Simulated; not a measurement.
Saddle point of C$_{3}$H$_{7}$F, closed shell (C₃H₇F (CC(C)F) → C₃H₆ (C=CC) + HF; bonds formed: F1–H8; bonds broken: F1–C2, C5–H8), PBE0-D4/def2-TZVP structure:

F1  (1.283, -1.374, 0.201)
C2  (0.345, 0.307, -0.158)
C3  (-0.679, -0.186, -1.101)
H4  (1.247, 0.726, -0.590)
C5  (0.102, 0.493, 1.209)
H6  (0.726, 1.188, 1.759)
H7  (-0.907, 0.338, 1.577)
H8  (0.732, -0.640, 1.132)
H9  (-1.418, -0.805, -0.593)
H10  (-1.195, 0.693, -1.510)
H11  (-0.236, -0.740, -1.926)
(Å)

Energies are electronic, without zero-point energy. Barriers and step energies count from the start structure reached by relaxing down the imaginary mode; all methods use the PBE0-D4 structures, on which another method's saddle can fall below an end. Basis: def2-TZVPP, with def2-QZVPP for the basis limit; cores frozen in the correlated methods. B3LYP uses VWN-RPA correlation. Extrapolation: Hartree–Fock as exp(−7.88 √X), correlation as X^−2.97.

| method | barrier (kJ/mol) | step energy (kJ/mol) |
| --- | --- | --- |
| SPW92 | 209.8 | 77.0 |
| PBE-D4 | 213.6 | 54.9 |
| BLYP-D4 | 211.4 | 41.5 |
| r2SCAN-D4 | 231.6 | 64.1 |
| B97M-V | 244.9 | 65.8 |
| PBE0-D4 | 245.3 | 64.5 |
| B3LYP-D4 | ? | 51.4 |
| r2SCAN0-D4 | 254.3 | 68.9 |
| BHLYP-D4 | 269.3 | 63.5 |
| CAM-B3LYP-D4 | 248.7 | 63.7 |
| wB97X-V | 256.8 | 72.4 |
| wB97M-V | ? | 61.3 |
| B2PLYP | 244.8 | 52.2 |
| PBE-QIDH | 262.6 | 66.8 |
| RPA on PBE | 256.1 | 57.6 |
| HF | 307.9 | 63.6 |
| MP2 | ? | 50.1 |
| CCSD | 274.2 | 56.2 |
| CCSD(T) | 260.4 | 52.6 |

**Question.** Fill in the withheld barriers. (To be estimated.)

**Answer.** The calculation gives: MP2 257.3; wB97M-V 247.5; B3LYP-D4 237.2 kJ/mol. Each is the energy of the saddle less that of the start structure, by the same method.

For comparison, the barrier by CCSD(T) at an estimated basis limit (MP2 extrapolated from triple and quadruple zeta, plus CCSD(T) − MP2 in triple zeta) is 254.2 kJ/mol.

T1 diagnostic: at most 0.019.

For scale, one of the runs: CCSD(T)/def2-TZVPP, 222 basis functions, launched by `dft run in.yaml --threads 4 --pin off --events-out ev --progress --plain --max-ram 9574MiB`. The run took 50 s on 4 CPU threads of an Intel Xeon Platinum 8259CL (shared host), with 3.8 GiB of host memory at its peak.
